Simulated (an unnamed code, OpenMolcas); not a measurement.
**How methods differ on C3H4F2 (SMILES C/C(F)=C\F)**

C3H4F2 has 9 atoms, charge 0, and is taken as a singlet. As SMILES, `C/C(F)=C\F`. The shape is that of a PBE0-D4/def2-TZVP optimisation.

```xyz
9

C    -0.0836   -0.9056   -0.7071
C     0.4636    0.1938    0.1109
F     1.8039    0.3066    0.0672
C    -0.1908    1.0618    0.8647
F    -1.5259    1.0182    0.9628
H    -1.1689   -0.9341   -0.6233
H     0.3243   -1.8647   -0.3768
H     0.1890   -0.7701   -1.7573
H     0.2769    1.8479    1.4419
```

Quantity: the energy change with the C2–C4 bond stretched from 1.323 to 1.521 Å, in eV. The values are calculated.

| level | kind | program | value (eV) | less CCSD(T)/6-31G* | CPU time (all runs) |
| --- | --- | --- | --- | --- | --- |
| HF/6-31G* (spherical functions) (unrestricted) | Hartree–Fock | OpenMolcas | 0.83 | +0.12 | – |
| SVWN5/6-31G* (spherical functions) (restricted) | LDA | OpenMolcas | 0.76 | +0.05 | – |
| BLYP/6-31G* (spherical functions) (restricted) | GGA | unnamed code | 0.61 | -0.10 | 11 s |
| PBE/6-31G* (spherical functions) (restricted) | GGA | OpenMolcas | 0.64 | -0.07 | – |
| M06-L/6-31G* (spherical functions) (restricted) | meta-GGA | OpenMolcas | 0.79 | +0.08 | – |
| M06-2X/6-31G* (spherical functions) (restricted) | hybrid meta-GGA | OpenMolcas | 0.90 | +0.19 | – |
| PBE-QIDH/6-31G* (spherical functions) (restricted) | double hybrid | unnamed code | 0.91 | +0.20 | 19 s |
| RPA@PBE/6-31G* (spherical functions) (restricted) | RPA | unnamed code | 0.67 | -0.04 | 20 s |
| CCSD(T)/6-31G* (spherical functions) (restricted) | coupled cluster or CI | OpenMolcas | 0.71 | 0.00 | – |

Differences are taken from CCSD(T)/6-31G* (spherical functions) (restricted) for orientation; it has basis-set and higher-order errors of its own. The first shape isn't each level's own minimum. The values span 0.61 to 0.91 eV. Spin contamination of the reference (⟨S²⟩ at least 0.1 too high) touches HF/6-31G* (up to 0.53 too high). Times are those of the runs behind each value, whatever else they computed, on shared processors of several kinds: orders of magnitude only.

Hardware for the timed runs behind this: one thread of AMD EPYC 7R43 (Zen 3) or Arm Neoverse V2. The hosts were shared with other jobs.
